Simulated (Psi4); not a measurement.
**C4H8 (cis-2-butene) at CCSD(T)/6-31G(d) (spherical functions)**

Aim: the vertical ionisation energy of C4H8 (cis-2-butene) at CCSD(T)/6-31G* (spherical functions), from 2 runs. Input form: a Python script.

The calculation is run with Psi4 1.11.

1 further run of the same task is left out (set aside as unsound or not needed). Runs told in other sessions of the task aren't counted.

## Step 1: The system as given

The species is C4H8 (12 atoms), meant as a singlet with charge 0. As SMILES, `C/C=C\C`. Geometry: relaxed at PBE0-D4/def2-TZVP.

Bond lengths: C1–C2 1.491 Å, C2–C3 1.330 Å, C3–C4 1.491 Å, C1–H5 1.095 Å, C1–H6 1.095 Å, C1–H7 1.090 Å, C2–H8 1.088 Å, C3–H9 1.088 Å, C4–H10 1.095 Å, C4–H11 1.090 Å, C4–H12 1.095 Å. Some angles: C1–C2–C3 127.6°, C2–C3–C4 127.6°, C1–C2–H8 115.2°, C3–C2–H8 117.2°, C2–C1–H5 110.7°, C2–C1–H6 110.7°, C2–C1–H7 112.9°, C2–C3–H9 117.2°, C4–C3–H9 115.2°, C3–C4–H10 110.7°.

## Step 2: The energy at CCSD(T)/6-31G(d) (spherical functions)

c4h8.xyz reads:

```xyz
12
C4H8
C     -1.021990     1.259800    -0.102080
C     -0.674530     0.097590     0.764880
C      0.275700    -0.810920     0.562050
C      1.227960    -0.891580    -0.582400
H     -2.064420     1.199680    -0.431230
H     -0.924520     2.199130     0.451770
H     -0.394570     1.329310    -0.990670
H     -1.277230    -0.006670     1.664540
H      0.382190    -1.593540     1.310170
H      1.119850    -1.844880    -1.109860
H      1.088360    -0.090460    -1.308280
H      2.263210    -0.847470    -0.228900
```

c4h8.py reads:

```python
import psi4

psi4.set_memory('2200 MB')
psi4.set_num_threads(1)
psi4.core.set_output_file('c4h8.out', False)

with open('c4h8.xyz') as f:
    atoms = ''.join(f.readlines()[2:])
m = psi4.geometry('0 1\n' + atoms + 'symmetry c1\nno_reorient\nno_com')

options = {'basis': '6-31G*', 'puream': True, 'e_convergence': 1e-09, 'd_convergence': 1e-08, 'scf_type': 'pk', 'num_frozen_docc': 4}
psi4.set_options(options)

e_tot, wfn = psi4.energy("ccsd(t)", return_wfn=True)
print('E =', round(e_tot, 9))
```

Run with:

```bash
python c4h8.py
```

c4h8.out, cut to the lines that bear on the results:

```text
[...]
  Running in c1 symmetry.
[...]
  Nuclear repulsion =  117.996749127981744
[...]
  Multiplicity = 1
[...]
  Nalpha       = 16
  Nbeta        = 16
[...]
    Number of basis functions: 72
[...]
   @RHF iter   1:  -156.00178805875655   -7.48010e-01   5.30404e-03 ADIIS/DIIS
[...]
   @RHF iter  10:  -156.10638648676300   -3.69482e-12   4.02856e-09 DIIS
[...]
    Orbital Energies [Eh]
    ---------------------
    Doubly Occupied:
       1A    -11.219561     2A    -11.217903     3A    -11.212927
       4A    -11.212913     5A     -1.076183     6A     -0.977642
       7A     -0.891220     8A     -0.717367     9A     -0.650723
      10A     -0.570659    11A     -0.569711    12A     -0.550748
      13A     -0.533288    14A     -0.509608    15A     -0.469828
      16A     -0.338240
[...]
  @RHF Final Energy:  -156.10638648676300
   => Energetics <=
    Nuclear Repulsion Energy =            117.9967491279817438
    One-Electron Energy =                -442.7692328720835917
    Two-Electron Energy =                 168.6660972573388619
    Total Energy =                       -156.1063864867630002
[...]
 Multipole Moments:
 ------------------------------------------------------------------------------------
     Multipole            Electronic (a.u.)      Nuclear  (a.u.)        Total (a.u.)
 ------------------------------------------------------------------------------------
 L = 1.  Multiply by 2.5417464519 to convert [e a0] to [Debye]
 Dipole X            :          1.8358207           -1.8222440            0.0135767
 Dipole Y            :          3.2853032           -3.2608358            0.0244674
 Dipole Z            :         -6.1162367            6.0702538           -0.0459828
 Magnitude           :                                                    0.0538275
[...]
      * MP2 total energy                      = -156.617671250341601
[...]
      * CCSD total energy                     = -156.668135373066150
[...]
      * CCSD(T) total energy                  = -156.685538778709713
```

Standard output:

```text
E = -156.685538779
```

Wall time 12 s (1 thread of AMD EPYC 9R45 (Zen 5), shared host); peak memory 0.39 GiB.

## Step 3: The doublet cation

c4h8.py reads:

```python
import psi4

psi4.set_memory('2200 MB')
psi4.set_num_threads(1)
psi4.set_output_file('psi4.out', False)

mol = psi4.geometry("""
1 2
C     -1.021990     1.259800    -0.102080
C     -0.674530     0.097590     0.764880
C      0.275700    -0.810920     0.562050
C      1.227960    -0.891580    -0.582400
H     -2.064420     1.199680    -0.431230
H     -0.924520     2.199130     0.451770
H     -0.394570     1.329310    -0.990670
H     -1.277230    -0.006670     1.664540
H      0.382190    -1.593540     1.310170
H      1.119850    -1.844880    -1.109860
H      1.088360    -0.090460    -1.308280
H      2.263210    -0.847470    -0.228900
units angstrom
symmetry c1
no_reorient
no_com
""")

psi4.set_options({
    'basis': '6-31G*',
    'reference': 'uhf',
    'puream': True,
    'e_convergence': 1e-09,
    'd_convergence': 1e-08,
    'scf_type': 'pk',
    'num_frozen_docc': 4,
    'maxiter': 100,
})

e_tot, wfn = psi4.energy('ccsd(t)', return_wfn=True)
print(f'ccsd(t) energy: {e_tot:.10f} Eh')
```

Run with:

```bash
python c4h8.py
```

psi4.out, cut to the lines that bear on the results:

```text
[...]
  Running in c1 symmetry.
[...]
  Nuclear repulsion =  117.996749127981744
[...]
  Multiplicity = 2
[...]
  Nalpha       = 16
  Nbeta        = 15
[...]
    Number of basis functions: 72
[...]
   @UHF iter   1:  -155.73151589731157   -4.77738e-01   4.20423e-03 DIIS/ADIIS
[...]
   @UHF iter  13:  -155.81877237414770   -1.26761e-11   8.88338e-09 DIIS
[...]
   @S^2 Observed:                7.551286268E-01
[...]
    Orbital Energies [Eh]
    ---------------------
    Alpha Occupied:
       1A    -11.539742     2A    -11.537971     3A    -11.428313
       4A    -11.428296     5A     -1.388345     6A     -1.219354
       7A     -1.147603     8A     -0.977720     9A     -0.927244
      10A     -0.826544    11A     -0.817976    12A     -0.770076
      13A     -0.759255    14A     -0.748521    15A     -0.715741
      16A     -0.653302
    Alpha Virtual:
      17A     -0.107347    18A      0.034745    19A      0.064166
      20A      0.103153    21A      0.120483    22A      0.122941
      23A      0.128136    24A      0.152089    25A      0.164002
[...]
  @UHF Final Energy:  -155.81877237414770
   => Energetics <=
    Nuclear Repulsion Energy =            117.9967491279817438
    One-Electron Energy =                -434.7322993296284039
    Two-Electron Energy =                 160.9167778274989757
    Total Energy =                       -155.8187723741476987
  UHF NO Occupations:
  HONO-2 :   14  A 1.9993959
  HONO-1 :   15  A 1.9991541
  HONO-0 :   16  A 1.0000000
  LUNO+0 :   17  A 0.0008459
  LUNO+1 :   18  A 0.0006041
[...]
 Multipole Moments:
 ------------------------------------------------------------------------------------
     Multipole            Electronic (a.u.)      Nuclear  (a.u.)        Total (a.u.)
 ------------------------------------------------------------------------------------
 L = 1.  Multiply by 2.5417464519 to convert [e a0] to [Debye]
 Dipole X            :          1.6039150           -1.8222440           -0.2183290
 Dipole Y            :          2.8705719           -3.2608358           -0.3902639
 Dipole Z            :         -5.3450209            6.0702538            0.7252329
 Magnitude           :                                                    0.8520189
[...]
      * MP2 total energy                      = -156.285611417240602
[...]
      * CCSD total energy                     = -156.341888714351285
[...]
      * CCSD(T) total energy                     = -156.356540634700792
```

Standard output:

```text
ccsd(t) energy: -156.3565406347 Eh
```

Run time: 36 s. Hardware: 1 thread of AMD EPYC 9R45 (Zen 5), shared host; peak memory 0.39 GiB.

## Step 4: Outcome

Level: CCSD(T)/6-31G* (spherical functions), 4 core orbitals frozen.

| quantity | value |
| --- | --- |
| singlet C4H8: total energy | -156.68554 Eh |
| singlet C4H8: HOMO energy (Hartree–Fock orbitals) | -9.20 eV |
| singlet C4H8: LUMO energy (Hartree–Fock orbitals) | 5.38 eV |
| singlet C4H8: HOMO–LUMO gap (Hartree–Fock orbitals) | 14.59 eV |
| singlet C4H8: correlation energy (4 core orbitals frozen) | -579.2 mEh |
| singlet C4H8: (T) correction | -17.40 mEh |
| singlet C4H8: T1 diagnostic | 0.010 |
| doublet cation: total energy | -156.35654 Eh |
| doublet cation: HOMO energy (Hartree–Fock orbitals) (highest over α and β) | -17.78 eV |
| doublet cation: LUMO energy (Hartree–Fock orbitals) (lowest over α and β) | -6.48 eV |
| doublet cation: correlation energy (4 core orbitals frozen) | -537.8 mEh |
| doublet cation: (T) correction | -14.65 mEh |
| doublet cation: ⟨S²⟩ of the reference determinant | 0.755 |
| doublet cation: T1 diagnostic | 0.025 |
| vertical ionisation energy (to the doublet cation) | 8.952 eV |

In words: The vertical ionisation energy comes to 8.95 eV (864 kJ/mol). The triples (singlet C4H8) make up 3.0 % of the correlation energy. The triples (doublet cation) make up 2.7 % of the correlation energy.
